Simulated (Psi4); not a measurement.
**C2H3S (SMILES C=[C]S): UPBE/def2-SVPD**

What is the vertical doublet–quartet gap of C2H3S at UPBE/def2-SVPD? 

The results are computed with Psi4 1.11.

2 further runs of the same task are left out: 2 set aside as unsound or not needed.

### 1 The system as given

The species is C2H3S (6 atoms), meant as a doublet with charge 0. As SMILES, `C=[C]S`. Geometry: relaxed at GFN2-xTB.

Bond lengths: C1–C2 1.301 Å, C2–S3 1.692 Å, C1–H4 1.080 Å, C1–H5 1.088 Å, S3–H6 1.342 Å. Angles: C1–C2–S3 137.6°, C2–C1–H4 120.5°, C2–C1–H5 124.4°, C2–S3–H6 95.6°, H4–C1–H5 115.0°.

### 2 The energy at UPBE/def2-SVPD

File job.py:

```python
import psi4

psi4.set_memory(1600000000)
psi4.set_num_threads(1)
psi4.set_output_file('output.dat', False)

molecule = psi4.geometry("""
0 2
C     -0.357980     0.138860    -0.976080
C     -0.265150    -0.162780     0.286270
S      0.936320    -0.665150     1.366470
H     -1.323590     0.290760    -1.434170
H      0.493710     0.303210    -1.632720
H      0.516690     0.095090     2.390240
symmetry c1
""")

psi4.set_options({
    'reference': 'uks',
    'puream': True,
    'e_convergence': 1e-09,
    'd_convergence': 1e-08,
    'scf_type': 'pk',
    'dft_radial_points': 99,
    'dft_spherical_points': 590,
    'maxiter': 200,
})

result = psi4.energy('pbe/def2-SVPD')
print('E =', round(result, 9))
```

Command:

```
$ python job.py
```

output.dat:

```text
Psi4 1.11 release

   => Loading Basis Set <=

    Name: DEF2-SVPD
    Role: ORBITAL
    Keyword: BASIS

         ---------------------------------------------------------
                                   SCF
                              UKS Reference
                        1 Threads,   1525 MiB Core
         ---------------------------------------------------------

  ==> Geometry <==

    Molecular point group: c1
    Full point group: C1

    Geometry (in Angstrom), charge = 0, multiplicity = 2:

       Center              X                  Y                   Z               Mass
    ------------   -----------------  -----------------  -----------------  -----------------
         C           -0.733311535340     0.492425862906    -1.564755137103    12.000000000000
         C           -0.640481535340     0.190785862906    -0.302405137103    12.000000000000
         S            0.560988464660    -0.311584137094     0.777794862897    31.972071174400
         H           -1.698921535340     0.644325862906    -2.022845137103     1.007825032230
         H            0.118378464660     0.656775862906    -2.221395137103     1.007825032230
         H            0.141358464660     0.448655862906     1.801564862897     1.007825032230

  Running in c1 symmetry.

  Rotational constants: A =      2.97235  B =      0.18914  C =      0.18058 [cm^-1]
  Rotational constants: A =  89108.83348  B =   5670.17084  C =   5413.71850 [MHz]
  Nuclear repulsion =   85.843448263747604

  Charge       = 0
  Multiplicity = 2
  Electrons    = 31
  Nalpha       = 16
  Nbeta        = 15

  ==> Algorithm <==

  SCF Algorithm Type is PK.
  DIIS enabled.
  MOM disabled.
  Fractional occupation disabled.
  Guess Type is SAD.
  Energy threshold   = 1.00e-09
  Density threshold  = 1.00e-08
  Integral threshold = 1.00e-12

  ==> Primary Basis <==

  Basis Set: DEF2-SVPD
    Blend: DEF2-SVPD
    Number of shells: 39
    Number of basis functions: 91
    Number of Cartesian functions: 97
    Spherical Harmonics?: true
    Max angular momentum: 2

  ==> DFT Potential <==

   => LibXC <=

    Version 7.1.2

   => Composite Functional: PBE <=

    PBE GGA Exchange-Correlation Functional

    Deriv               =              1
    GGA                 =           TRUE
    Meta                =          FALSE

    Exchange Hybrid     =          FALSE
    MP2 Hybrid          =          FALSE

   => Exchange Functionals <=

    1.0000     XC_GGA_X_PBE

   => Correlation Functionals <=

    1.0000     XC_GGA_C_PBE

   => LibXC Density Thresholds  <==

    XC_GGA_C_PBE:  1.00E-12
    XC_GGA_X_PBE:  1.00E-15

   => Molecular Quadrature <=

    Radial Scheme          =       TREUTLER
    Pruning Scheme         =           NONE
    Nuclear Scheme         =       TREUTLER

    Blocking Scheme        =         OCTREE
    BS radius alpha        =              1
    Pruning alpha          =              1
    Radial Points          =             99
    Spherical Points       =            590
    Total Points           =         338218
    Total Blocks           =           2514
    Max Points             =            256
    Max Functions          =             90
    Weights Tolerance      =       1.00E-15

  ==> Integral Setup <==

  Using in-core PK algorithm.
   Calculation information:
      Number of atoms:                   6
      Number of AO shells:              39
      Number of primitives:             67
      Number of atomic orbitals:        97
      Number of basis functions:        91

      Integral cutoff                 1.00e-12
      Number of threads:                 1

  Performing in-core PK
  Using 17526782 doubles for integral storage.
  We computed 296672 shell quartets total.
  Whereas there are 304590 unique shell quartets.

  ==> DiskJK: Disk-Based J/K Matrices <==

    J tasked:                  Yes
    K tasked:                   No
    wK tasked:                  No
    Memory [MiB]:              523
    Schwarz Cutoff:          1E-12

  Cached 50.0% of DFT collocation blocks in 0.398 [GiB].

  Minimum eigenvalue in the overlap matrix is 1.5223035221E-04.
  Reciprocal condition number of the overlap matrix is 1.9696546781E-05.
    Using symmetric orthogonalization.

  ==> Pre-Iterations <==

  SCF Guess: Superposition of Atomic Densities via on-the-fly atomic UHF (no occupation information).

   -------------------------
    Irrep   Nso     Nmo
   -------------------------
     A         91      91
   -------------------------
    Total      91      91
   -------------------------

  ==> Iterations <==

                        Total Energy        Delta E     RMS |[F,P]|

   @UKS iter SAD:  -475.40350320810359   -4.75404e+02   0.00000e+00
   @UKS iter   1:  -475.24051565538974    1.62988e-01   9.05022e-03 ADIIS/DIIS
   @UKS iter   2:  -472.13068738845323    3.10983e+00   2.11120e-02 ADIIS/DIIS
   @UKS iter   3:  -475.61067873063274   -3.47999e+00   2.88077e-03 ADIIS/DIIS
   @UKS iter   4:  -475.60168329934857    8.99543e-03   3.44749e-03 ADIIS/DIIS
   @UKS iter   5:  -475.64814076022765   -4.64575e-02   1.12289e-03 ADIIS/DIIS
   @UKS iter   6:  -475.65589831426763   -7.75755e-03   2.35706e-04 ADIIS/DIIS
   @UKS iter   7:  -475.65617063146863   -2.72317e-04   8.99996e-05 DIIS
   @UKS iter   8:  -475.65621290562649   -4.22742e-05   3.30636e-05 DIIS
   @UKS iter   9:  -475.65622059743367   -7.69181e-06   7.33828e-06 DIIS
   @UKS iter  10:  -475.65622137834725   -7.80914e-07   2.91421e-06 DIIS
   @UKS iter  11:  -475.65622152119170   -1.42844e-07   1.24057e-06 DIIS
   @UKS iter  12:  -475.65622154001198   -1.88203e-08   4.78325e-07 DIIS
   @UKS iter  13:  -475.65622154171228   -1.70030e-09   2.16190e-07 DIIS
   @UKS iter  14:  -475.65622154199696   -2.84672e-10   2.64147e-08 DIIS
   @UKS iter  15:  -475.65622154200082   -3.86535e-12   7.47868e-09 DIIS
  Energy and wave function converged.

  ==> Post-Iterations <==

   Electrons on quadrature grid:
      Nalpha   =   15.9999999011 ; deviation = -9.889e-08
      Nbeta    =   14.9999998838 ; deviation = -1.162e-07
      Ntotal   =   30.9999997849 ; deviation = -2.151e-07

   @Spin Contamination Metric:   4.992147780E-03
   @S^2 Expected:                7.500000000E-01
   @S^2 Observed:                7.549921478E-01
   @S   Expected:                5.000000000E-01
   @S   Observed:                5.000000000E-01

    Orbital Energies [Eh]
    ---------------------

    Alpha Occupied:

       1A    -88.078480     2A     -9.939233     3A     -9.905266
       4A     -7.717313     5A     -5.745144     6A     -5.741878
       7A     -5.735841     8A     -0.753697     9A     -0.663777
      10A     -0.493873    11A     -0.425442    12A     -0.389773
      13A     -0.369312    14A     -0.296819    15A     -0.239793
      16A     -0.177102

    Alpha Virtual:

      17A     -0.044551    18A     -0.023063    19A     -0.000599
      20A      0.028268    21A      0.044281    22A      0.053095
      23A      0.063332    24A      0.085341    25A      0.097913
      26A      0.109735    27A      0.135247    28A      0.154881
      29A      0.162499    30A      0.177376    31A      0.184700
      32A      0.213766    33A      0.233709    34A      0.254861
      35A      0.258319    36A      0.282480    37A      0.296947
      38A      0.300177    39A      0.312969    40A      0.322988
      41A      0.330698    42A      0.337038    43A      0.361654
      44A      0.387804    45A      0.393871    46A      0.410845
      47A      0.420806    48A      0.430273    49A      0.440567
      50A      0.491678    51A      0.496082    52A      0.533562
      53A      0.610049    54A      0.649063    55A      0.707531
      56A      0.727445    57A      0.744719    58A      0.777878
      59A      0.806158    60A      0.821235    61A      0.871678
      62A      0.888383    63A      0.936592    64A      0.945737
      65A      0.965052    66A      0.985740    67A      1.017122
      68A      1.083218    69A      1.114945    70A      1.154539
      71A      1.212802    72A      1.323841    73A      1.407015
      74A      1.455080    75A      1.613603    76A      1.642794
      77A      1.663198    78A      1.733883    79A      1.743852
      80A      1.765965    81A      1.802184    82A      1.931967
      83A      1.992532    84A      2.174618    85A      2.232650
      86A      2.360507    87A      2.392573    88A      2.447773
      89A      2.846608    90A      2.889374    91A      3.117783

    Beta Occupied:

       1A    -88.077719     2A     -9.927274     3A     -9.905585
       4A     -7.716564     5A     -5.744440     6A     -5.740883
       7A     -5.734441     8A     -0.743126     9A     -0.657359
      10A     -0.483334    11A     -0.415364    12A     -0.379712
      13A     -0.359031    14A     -0.285427    15A     -0.229026

    Beta Virtual:

      16A     -0.118644    17A     -0.036815    18A     -0.015991
      19A      0.006821    20A      0.032340    21A      0.050546
      22A      0.056460    23A      0.069397    24A      0.090873
      25A      0.102834    26A      0.115539    27A      0.141383
      28A      0.159594    29A      0.166326    30A      0.187007
      31A      0.194346    32A      0.221615    33A      0.238794
      34A      0.261636    35A      0.263777    36A      0.286332
      37A      0.303628    38A      0.307527    39A      0.322155
      40A      0.330073    41A      0.336235    42A      0.341707
      43A      0.365944    44A      0.394573    45A      0.399777
      46A      0.417655    47A      0.427810    48A      0.437615
      49A      0.451390    50A      0.498114    51A      0.505145
      52A      0.548041    53A      0.615750    54A      0.655104
      55A      0.716606    56A      0.732813    57A      0.756505
      58A      0.786986    59A      0.814071    60A      0.831944
      61A      0.882246    62A      0.896742    63A      0.943663
      64A      0.954949    65A      0.974553    66A      0.994499
      67A      1.030558    68A      1.096469    69A      1.125269
      70A      1.169590    71A      1.221554    72A      1.331774
      73A      1.412021    74A      1.464554    75A      1.618995
      76A      1.660461    77A      1.686460    78A      1.753297
      79A      1.760075    80A      1.802830    81A      1.815539
      82A      1.944011    83A      2.016904    84A      2.180942
      85A      2.240409    86A      2.382344    87A      2.405454
      88A      2.464121    89A      2.858870    90A      2.898283
      91A      3.132165

    Final Occupation by Irrep:
              A
    DOCC [    15 ]
    SOCC [     1 ]
    NA   [    16 ]
    NB   [    15 ]

  @UKS Final Energy:  -475.65622154200082

   => Energetics <=

    Nuclear Repulsion Energy =             85.8434482637476037
    One-Electron Energy =                -823.4600028142579049
    Two-Electron Energy =                 299.2324614383212520
    DFT Exchange-Correlation Energy =     -37.2721284298117723
    Empirical Dispersion Energy =           0.0000000000000000
    VV10 Nonlocal Energy =                  0.0000000000000000
    Total Energy =                       -475.6562215420008215

  UHF NO Occupations:
  HONO-2 :   14  A 1.9991504
  HONO-1 :   15  A 1.9987190
  HONO-0 :   16  A 1.0000000
  LUNO+0 :   17  A 0.0012810
  LUNO+1 :   18  A 0.0008496
  LUNO+2 :   19  A 0.0001756
  LUNO+3 :   20  A 0.0000840

Computation Completed

Properties will be evaluated at   0.000000,   0.000000,   0.000000 [a0]

Properties computed using the SCF density matrix

 Multipole Moments:

 ------------------------------------------------------------------------------------
     Multipole            Electronic (a.u.)      Nuclear  (a.u.)        Total (a.u.)
 ------------------------------------------------------------------------------------

 L = 1.  Multiply by 2.5417464519 to convert [e a0] to [Debye]
 Dipole X            :          1.4119139           -1.3343878            0.0775261
 Dipole Y            :         -1.4280704            1.6321220            0.2040516
 Dipole Z            :          2.3284331           -2.2694085            0.0590246
 Magnitude           :                                                    0.2261222

 ------------------------------------------------------------------------------------

	total time  =         28 seconds =       0.47 minutes
```

On the terminal:

```text
E = -475.656221542
```

Wall time 29 s (1 thread of Intel Xeon Platinum 8488C (Sapphire Rapids), shared host); peak memory 0.76 GiB.

(Part 1 of 2 ends here.)
